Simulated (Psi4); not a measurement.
# SiN2H4 (Si(NH2)2): BHLYP/aug-cc-pVDZ

Aim: the vertical singlet–triplet gap of SiN2H4 (Si(NH2)2) at BHLYP/aug-cc-pVDZ, from 2 runs. 

The results are computed with Psi4 1.11.

1 further run of the same task is left out (set aside as unsound or not needed).

## Step 1: The molecule

The species is SiN2H4 (7 atoms), meant as a singlet with charge 0. As SMILES, `N[Si]N`. The coordinates come from a GFN2-xTB relaxation. This is one conformer, not always the lowest.

Bond lengths: Si1–N2 1.717 Å, Si1–N5 1.717 Å, N2–H3 1.004 Å, N2–H4 1.012 Å, N5–H6 1.005 Å, N5–H7 1.012 Å. Angles: N2–Si1–N5 98.7°, Si1–N2–H3 122.8°, Si1–N2–H4 125.0°, Si1–N5–H6 122.9°, Si1–N5–H7 125.1°, H3–N2–H4 112.1°, H6–N5–H7 112.0°.

## Step 2: Energy and forces at BHLYP/aug-cc-pVDZ

Input file calc.dat:

```
memory 1.6 GB

molecule geom {
  Si     0.01819806     1.66418731    -1.44012249
  N      2.46380602     0.03070805    -0.06799235
  H      4.28705158     0.39773066    -0.44639111
  H      2.26086834    -1.41432772     1.16694368
  N     -2.46127379     0.10176175    -0.04665734
  H     -4.27667699     0.55204569    -0.37265399
  H     -2.29197323    -1.33212464     1.20687359
  units bohr
  symmetry c1
}

set {
  basis                aug-cc-pVDZ
  puream               true
  e_convergence        1e-09
  d_convergence        1e-08
  scf_type             pk
  dft_radial_points    99
  dft_spherical_points 590
}

e_tot, wfn = gradient('bhhlyp', return_wfn=True)
oeprop(wfn, 'WIBERG_LOWDIN_INDICES', 'LOWDIN_CHARGES', 'MAYER_INDICES')
```

On the command line:

```sh
$ psi4 calc.dat calc.out -n 1
```

calc.out (excerpt; [...] marks lines left out):

```text
[...]
  Running in c1 symmetry.
[...]
  Nuclear repulsion =  103.309387090509304
[...]
  Multiplicity = 1
[...]
  Nalpha       = 16
  Nbeta        = 16
[...]
    Number of basis functions: 109
[...]
   @RKS iter   1:  -400.98984273005561   -3.33838e-01   8.69905e-03 ADIIS/DIIS
[...]
   @RKS iter  11:  -401.38515813476380   -3.18323e-12   2.64133e-09 DIIS
[...]
    Orbital Energies [Eh]
    ---------------------
    Doubly Occupied:
       1A    -67.158358     2A    -14.793799     3A    -14.793733
       4A     -5.608495     5A     -3.871964     6A     -3.870786
       7A     -3.867728     8A     -0.983674     9A     -0.951713
      10A     -0.601027    11A     -0.579728    12A     -0.552783
      13A     -0.476440    14A     -0.369542    15A     -0.316037
      16A     -0.273111
[...]
  @RKS Final Energy:  -401.38515813476380
   => Energetics <=
    Nuclear Repulsion Energy =            103.3093870905093041
    One-Electron Energy =                -757.8378698663627802
    Two-Electron Energy =                 271.8411294177474247
    DFT Exchange-Correlation Energy =     -18.6978047766577085
    Empirical Dispersion Energy =           0.0000000000000000
    VV10 Nonlocal Energy =                  0.0000000000000000
    Total Energy =                       -401.3851581347637989
[...]
 Multipole Moments:
 ------------------------------------------------------------------------------------
     Multipole            Electronic (a.u.)      Nuclear  (a.u.)        Total (a.u.)
 ------------------------------------------------------------------------------------
 L = 1.  Multiply by 2.5417464519 to convert [e a0] to [Debye]
 Dipole X            :          0.0201926           -0.0274675           -0.0072749
 Dipole Y            :          1.7899050           -2.4197960           -0.6298910
 Dipole Z            :         -1.5491057            2.0940035            0.5448978
 Magnitude           :                                                    0.8329041
[...]
  -Total Gradient:
     Atom            X                  Y                   Z
    ------   -----------------  -----------------  -----------------
       1       -0.000156406629    -0.011144254638     0.009610274546
       2       -0.007626353364     0.009525521383    -0.007645645979
       3        0.002194163952    -0.000266324757     0.000011184815
       4       -0.002210218811    -0.003519520806     0.002940136146
       5        0.008366054929     0.009032543874    -0.008403796270
       6       -0.002531634775    -0.000038109635     0.000302483904
       7        0.001964303973    -0.003596447841     0.003191073623
[...]
```

Wall time 23 s (1 thread of AMD EPYC 9R45 (Zen 5), shared host); peak memory 0.67 GiB.

## Step 3: The triplet: the energy at UBHLYP/aug-cc-pVDZ

Input file run.py:

```python
import psi4

psi4.set_memory('1600 MB')
psi4.set_num_threads(1)
psi4.core.set_output_file('psi4.out', False)

m = psi4.geometry("""
0 3
Si     0.009630     0.880650    -0.762080
N      1.303790     0.016250    -0.035980
H      2.268610     0.210470    -0.236220
H      1.196400    -0.748430     0.617520
N     -1.302450     0.053850    -0.024690
H     -2.263120     0.292130    -0.197200
H     -1.212860    -0.704930     0.638650
units angstrom
symmetry c1
""")

psi4.set_options({
    'basis': 'aug-cc-pVDZ',
    'reference': 'uks',
    'puream': True,
    'e_convergence': 1e-09,
    'd_convergence': 1e-08,
    'scf_type': 'pk',
    'dft_radial_points': 99,
    'dft_spherical_points': 590,
    'maxiter': 200,
})

E = psi4.energy('BHHLYP', molecule=m)
print(f'BHHLYP energy: {E:.10f} Eh')
```

On the command line:

```sh
$ python run.py
```

psi4.out (excerpt; [...] marks lines left out):

```text
[...]
  Running in c1 symmetry.
[...]
  Nuclear repulsion =  103.309387026185647
[...]
  Multiplicity = 3
[...]
  Nalpha       = 17
  Nbeta        = 15
[...]
    Number of basis functions: 109
[...]
   @UKS iter   1:  -400.84138886736298   -1.85384e-01   8.84853e-03 DIIS/ADIIS
[...]
   @UKS iter  14:  -401.26099461840118   -4.91696e-11   9.87142e-09 DIIS
[...]
   @S^2 Observed:                2.003348159E+00
[...]
    Orbital Energies [Eh]
    ---------------------
    Alpha Occupied:
       1A    -67.192430     2A    -14.791585     3A    -14.791542
       4A     -5.642251     5A     -3.907567     6A     -3.906558
       7A     -3.903793     8A     -0.986466     9A     -0.953304
      10A     -0.614898    11A     -0.582349    12A     -0.553864
      13A     -0.480554    14A     -0.384067    15A     -0.353809
      16A     -0.327209    17A     -0.150545
    Alpha Virtual:
      18A      0.005273    19A      0.011114    20A      0.029336
      21A      0.048174    22A      0.051127    23A      0.051174
      24A      0.067998    25A      0.080745    26A      0.107060
[...]
  @UKS Final Energy:  -401.26099461840118
   => Energetics <=
    Nuclear Repulsion Energy =            103.3093870261856466
    One-Electron Energy =                -757.3957932877107169
    Two-Electron Energy =                 271.5184699830572868
    DFT Exchange-Correlation Energy =     -18.6930583399333656
    Empirical Dispersion Energy =           0.0000000000000000
    VV10 Nonlocal Energy =                  0.0000000000000000
    Total Energy =                       -401.2609946184011847
[...]
 Multipole Moments:
 ------------------------------------------------------------------------------------
     Multipole            Electronic (a.u.)      Nuclear  (a.u.)        Total (a.u.)
 ------------------------------------------------------------------------------------
 L = 1.  Multiply by 2.5417464519 to convert [e a0] to [Debye]
 Dipole X            :          0.0231512           -0.0274675           -0.0043163
 Dipole Y            :          2.0654740           -2.4197960           -0.3543220
 Dipole Z            :         -1.7871082            2.0940035            0.3068953
 Magnitude           :                                                    0.4687723
[...]
```

The script printed:

```text
BHHLYP energy: -401.2609946184 Eh
```

Wall time 27 s (1 thread of AMD EPYC 9R45 (Zen 5), shared host); peak memory 0.67 GiB.

## Step 4: What came out

At BHLYP/aug-cc-pVDZ:

```
                                        quantity          value
                           singlet: total energy  -401.38516 Eh
                          singlet: dipole moment         2.12 D
                            singlet: HOMO energy       -7.43 eV
                            singlet: LUMO energy        0.11 eV
                          singlet: HOMO–LUMO gap        7.54 eV
               singlet: largest force on an atom     0.767 eV/Å
                           triplet: total energy  -401.26099 Eh
                          triplet: dipole moment         1.19 D
     triplet: HOMO energy (highest over α and β)       -4.10 eV
      triplet: LUMO energy (lowest over α and β)       -3.00 eV
                                   triplet: ⟨S²⟩          2.003
vertical energy of the triplet above the singlet       3.379 eV
```

In words: At this shape the triplet lies 3.38 eV (78 kcal/mol) above the singlet. The largest force (singlet) is 0.77 eV/Å: the shape isn't a stationary point for this species at this level.
